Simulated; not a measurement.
System: CsCl-type TlCl. Method: r²SCAN0 (plane waves, PAW).

Input file:

Input:
```yaml
crystal:
  lattice:
    - [3.8416, 0.0, 0.0]
    - [0.0, 3.8416, 0.0]
    - [0.0, 0.0, 3.8416]
  atoms:
    - { symbol: Tl, position: [0.0, 0.0, 0.0] }
    - { symbol: Cl, position: [0.5, 0.5, 0.5] }
basis:
  ecutwfc: 520
  ecutrho_ratio: 4
  xc_grid: 3
kpoints:
  mp_grid: { grid: [8, 8, 8] }
hamiltonian:
  xc: r2scan0
  dispersion: none
  pseudopotentials: { kind: paw }
scf:
  occupations: { method: fermi_dirac, width: 0.01 }
  convergence: { dr2_threshold: 0.0000000002 }
output:
  forces: true
  stress: true
  eigenvalues: true
```

Output (set-up and result lines):

```
WARN output.stress: scf.exx.energy_threshold = 1e-6 eV is looser than the 2e-8 eV advised for a stress under a hybrid functional (1e-8 eV for each atom of the …
Crystal: 2 atoms, lattice volume = 56.694 Å³
Basis set: ecut = 520 eV, 1551 PW (Γ), exchange–correlation on 90×90×90 points (27 copies of the dense FFT grid, shifted against one another)
Bands: 14, of which v1, the nominal top of the filled ones, is band 10 counted from 1 (9 counted from 0)
Symmetry: 48 space group operations
Space group: Pm-3m (ITA 221), of the structure as read, at distance tolerance 3.8e-5 Å
k-points: 35 of 512
Functional: x = r2scan, c = r2scan; τ floored in thin density (d = 2e-4 eV/Å³), warm-up for x = 0.75 r2scan + 0.25 exact, c = r2scan; τ floored in thin density (d = 2e-4 eV/Å³)
SCF iter   1: F=—  HF=-12544.457994 eV  |F-HF|=—  |Δ(HF+E_count)|=         —  Δρ=6.80e-3  dr2=2.05e-2  dr2_τ=2.59e-3
SCF iter   2: F=—  HF=-12544.455750 eV  |F-HF|=—  |Δ(HF+E_count)|=   2.24e-3  Δρ=1.75e-3  dr2=1.63e-3  dr2_τ=5.39e-4
  ...
Crystal: 2 atoms, lattice volume = 56.694 Å³
Initial density: handed on by an earlier stage of this run
Functional: x = 0.75 r2scan + 0.25 exact, c = r2scan; τ floored in thin density (d = 2e-4 eV/Å³)
Crystal: 2 atoms, lattice volume = 56.694 Å³
SCF iter   4: F=—  HF=-12541.606139 eV  |F-HF|=—  |Δ(HF+E_count)|=   1.04e-9  Δρ=8.07e-7  dr2=5.10e-10  dr2_τ=3.00e-11
SCF iter   5: F=-12541.606139 eV  HF=-12541.606139 eV  |F-HF|=3.64e-12  |Δ(HF+E_count)|=  1.40e-10  Δρ=1.58e-7  dr2=1.30e-11  dr2_τ=7.51e-13
SCF 3 converged in 5 iterations: F = -12541.606139 eV  dr2 = 1.30e-11
Free energy (F): -12541.606139 eV
Internal energy: -12541.606139 eV  (E = F + TS)
E sigma→0 (E₀):  -12541.606139 eV
Fermi energy:    5.911810 eV
--- Forces (eV/Å), atoms counted from 1 ---
  atom   1  Tl    -0.00000000     0.00000000    -0.00000000
  atom   2  Cl    -0.00000000    -0.00000000    -0.00000000
--- Stress (GPa, compression-positive) ---
        0.022307       0.000000       0.000000
       -0.000000       0.022307       0.000000
        0.000000       0.000000       0.022307
  P = ⅓ Tr σ = 0.0223 GPa (0.223 kbar)
```

The PAW data were made under PBE.

Note: cell and atoms aren't relaxed at this level.

Cost on a shared machine: around 5 core-minutes (rough).

The program is a quantum-chemistry and plane-wave code.
